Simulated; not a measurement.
## Molecular dynamics of C₂H₅FO₂

Input:

```yaml
crystal:
  periodic: [false, false, false]
  atoms:
    - { symbol: C, position_ang: [-0.147057, 0.254394, -1.708857] }
    - { symbol: F, position_ang: [1.168879, 0.091049, -1.183331] }
    - { symbol: H, position_ang: [-0.911382, 0.229971, -0.872059] }
    - { symbol: H, position_ang: [-0.283144, -0.621267, -2.414831] }
    - { symbol: H, position_ang: [-0.149281, 1.182806, -2.233614] }
    - { symbol: O, position_ang: [0.983371, -0.233978, 1.62761] }
    - { symbol: C, position_ang: [-0.282545, -0.212414, 1.957963] }
    - { symbol: O, position_ang: [-1.266357, -0.11144, 1.221792] }
    - { symbol: H, position_ang: [1.198768, -0.171306, 0.663061] }
    - { symbol: H, position_ang: [-0.307641, -0.446348, 3.033847] }
basis:
  gaussian: { orbitals: "6-31G" }
hamiltonian:
  xc: pbe0
md:
  timestep: 0.5
  n_steps: 150
  ensemble: nvt_nose_hoover
  temperature: 1000.0
  initial_velocities: maxwell_boltzmann
  seed: 80485
  nose_hoover: { tau: 100.0, chain_length: 3 }
  temperature_schedule:
    - { n_steps: 37, end_temperature: 1000.0 }
    - { n_steps: 113, end_temperature: 250.0 }
scf:
  lower_state_search: "off"
```

Launched with:

```bash
$ dft run input.yaml --threads 1 --pin off --max-ram 2048MiB --backend cpu --events-out ev --progress --plain --runs-dir out
```

It goes on from the last frame of an earlier run, with new velocities.

Output, in part (one step line in 6, the closing report, with atoms numbered from 0):

```
md step     0: t =     0.00 fs  T =  1000.0 K (target 1000.0 K)  F+E_penalty+E_count = -8953.80159683 eV  E_kin = 1.034080 eV  conserved = -8952.76751684 eV  (14 SCF iters)
md step     6: t =     3.00 fs  T =   828.6 K (target 1000.0 K)  F+E_penalty+E_count = -8953.62307192 eV  E_kin = 0.856873 eV  conserved = -8952.76623653 eV  (21 SCF iters)
md step    12: t =     6.00 fs  T =   755.7 K (target 1000.0 K)  F+E_penalty+E_count = -8953.54812097 eV  E_kin = 0.781422 eV  conserved = -8952.76699694 eV  (22 SCF iters)
md step    18: t =     9.00 fs  T =   847.6 K (target 1000.0 K)  F+E_penalty+E_count = -8953.64346994 eV  E_kin = 0.876494 eV  conserved = -8952.76787357 eV  (21 SCF iters)
md step    24: t =    12.00 fs  T =   820.3 K (target 1000.0 K)  F+E_penalty+E_count = -8953.61261825 eV  E_kin = 0.848241 eV  conserved = -8952.76621644 eV  (22 SCF iters)
md step    30: t =    15.00 fs  T =   885.8 K (target 1000.0 K)  F+E_penalty+E_count = -8953.68036994 eV  E_kin = 0.915949 eV  conserved = -8952.76745767 eV  (21 SCF iters)
md step    36: t =    18.00 fs  T =   720.1 K (target 1000.0 K)  F+E_penalty+E_count = -8953.50605267 eV  E_kin = 0.744599 eV  conserved = -8952.76587765 eV  (20 SCF iters)
md step    42: t =    21.00 fs  T =   675.0 K (target 970.1 K)  F+E_penalty+E_count = -8953.45873878 eV  E_kin = 0.698021 eV  conserved = -8952.76663232 eV  (22 SCF iters)
md step    48: t =    24.00 fs  T =   747.6 K (target 930.3 K)  F+E_penalty+E_count = -8953.53167595 eV  E_kin = 0.773102 eV  conserved = -8952.76637792 eV  (22 SCF iters)
md step    54: t =    27.00 fs  T =   890.5 K (target 890.5 K)  F+E_penalty+E_count = -8953.67743514 eV  E_kin = 0.920869 eV  conserved = -8952.76695969 eV  (21 SCF iters)
md step    60: t =    30.00 fs  T =   808.9 K (target 850.7 K)  F+E_penalty+E_count = -8953.59016165 eV  E_kin = 0.836513 eV  conserved = -8952.76676965 eV  (20 SCF iters)
md step    66: t =    33.00 fs  T =   629.3 K (target 810.8 K)  F+E_penalty+E_count = -8953.40123032 eV  E_kin = 0.650794 eV  conserved = -8952.76589903 eV  (22 SCF iters)
md step    72: t =    36.00 fs  T =   627.2 K (target 771.0 K)  F+E_penalty+E_count = -8953.39672198 eV  E_kin = 0.648552 eV  conserved = -8952.76592049 eV  (22 SCF iters)
md step    78: t =    39.00 fs  T =   802.6 K (target 731.2 K)  F+E_penalty+E_count = -8953.57714618 eV  E_kin = 0.829901 eV  conserved = -8952.76786442 eV  (21 SCF iters)
md step    84: t =    42.00 fs  T =   743.6 K (target 691.4 K)  F+E_penalty+E_count = -8953.51177721 eV  E_kin = 0.768925 eV  conserved = -8952.76653485 eV  (22 SCF iters)
md step    90: t =    45.00 fs  T =   708.9 K (target 651.5 K)  F+E_penalty+E_count = -8953.47355577 eV  E_kin = 0.733081 eV  conserved = -8952.76698465 eV  (22 SCF iters)
md step    96: t =    48.00 fs  T =   619.9 K (target 611.7 K)  F+E_penalty+E_count = -8953.37817901 eV  E_kin = 0.641009 eV  conserved = -8952.76611882 eV  (22 SCF iters)
md step   102: t =    51.00 fs  T =   599.9 K (target 571.9 K)  F+E_penalty+E_count = -8953.35500123 eV  E_kin = 0.620334 eV  conserved = -8952.76597724 eV  (23 SCF iters)
md step   108: t =    54.00 fs  T =   652.7 K (target 532.1 K)  F+E_penalty+E_count = -8953.40824701 eV  E_kin = 0.674987 eV  conserved = -8952.76682386 eV  (23 SCF iters)
md step   114: t =    57.00 fs  T =   636.9 K (target 492.3 K)  F+E_penalty+E_count = -8953.38835317 eV  E_kin = 0.658588 eV  conserved = -8952.76548278 eV  (22 SCF iters)
md step   120: t =    60.00 fs  T =   673.7 K (target 452.4 K)  F+E_penalty+E_count = -8953.42608087 eV  E_kin = 0.696627 eV  conserved = -8952.76702568 eV  (21 SCF iters)
md step   126: t =    63.00 fs  T =   650.7 K (target 412.6 K)  F+E_penalty+E_count = -8953.40104706 eV  E_kin = 0.672893 eV  conserved = -8952.76690270 eV  (21 SCF iters)
md step   132: t =    66.00 fs  T =   670.2 K (target 372.8 K)  F+E_penalty+E_count = -8953.41934822 eV  E_kin = 0.693083 eV  conserved = -8952.76557093 eV  (20 SCF iters)
md step   138: t =    69.00 fs  T =   753.7 K (target 333.0 K)  F+E_penalty+E_count = -8953.50821187 eV  E_kin = 0.779338 eV  conserved = -8952.76757847 eV  (20 SCF iters)
md step   144: t =    72.00 fs  T =   632.2 K (target 293.1 K)  F+E_penalty+E_count = -8953.38234250 eV  E_kin = 0.653759 eV  conserved = -8952.76527472 eV  (21 SCF iters)
md step   150: t =    75.00 fs  T =   715.6 K (target 253.3 K)  F+E_penalty+E_count = -8953.47472625 eV  E_kin = 0.740039 eV  conserved = -8952.76732592 eV  (22 SCF iters)
Total energy: -8953.47474015 eV, -329.0341278173 hartree
Atom 0 at     0.220914    -0.409012    -1.745452 Å, force    -0.628301     0.013233    -1.086865 eV/Å
Atom 1 at     0.806809     0.619366    -0.954849 Å, force     0.301920     0.450052     0.684716 eV/Å
Atom 2 at    -0.126041    -1.244710    -1.103464 Å, force     0.120042     0.618174    -0.341232 eV/Å
Atom 3 at     1.027833    -0.730775    -2.418825 Å, force    -0.433675    -0.183859     0.001781 eV/Å
Atom 4 at    -0.608659     0.095389    -2.314103 Å, force     0.671853    -0.846833     0.525523 eV/Å
Atom 5 at     0.894254    -0.739011     1.296207 Å, force    -2.210892     0.490690     2.028893 eV/Å
Atom 6 at    -0.309679    -0.277200     1.922263 Å, force     1.638923    -0.349328    -0.757985 eV/Å
Atom 7 at    -1.090200     0.488385     1.365947 Å, force     0.116349    -0.446082     0.509847 eV/Å
Atom 8 at     0.961464    -0.076249     0.603428 Å, force     0.901047     0.458869    -1.774531 eV/Å
Atom 9 at    -0.325933    -0.654972     2.936471 Å, force    -0.477265    -0.204917     0.209852 eV/Å
Dipole moment:     0.011761    -0.325530    -0.293943 e Å
```

All steps were run. The conserved energy stayed within 0.25 meV per atom of its start (net change 0.019 meV per atom), so the integration is sound. The schedule's set-point averaged 499 K over the second half and the system 682 K, so it lags behind the ramp. A run of 0.075 ps of so small a system gives no equilibrium averages. Limits of this set-up: no polarisation functions.

The same pairs are bonded in the first frame and the last. Pairs count as bonded within 1.25 times the sum of covalent radii (0.12 Å more for H–H).

Last frame:

```xyz
10
Properties=species:S:1:pos:R:3
C 0.221 -0.409 -1.746
F 0.807 0.619 -0.955
H -0.126 -1.245 -1.103
H 1.028 -0.731 -2.419
H -0.609 0.095 -2.314
O 0.894 -0.739 1.296
C -0.310 -0.277 1.922
O -1.090 0.488 1.366
H 0.962 -0.076 0.603
H -0.326 -0.655 2.937
```

Time of the run: 6.2 min on 1 thread of AMD EPYC 7R43 64-Core Processor (Zen 3), with other jobs on the host, peak memory 0.11 GiB.
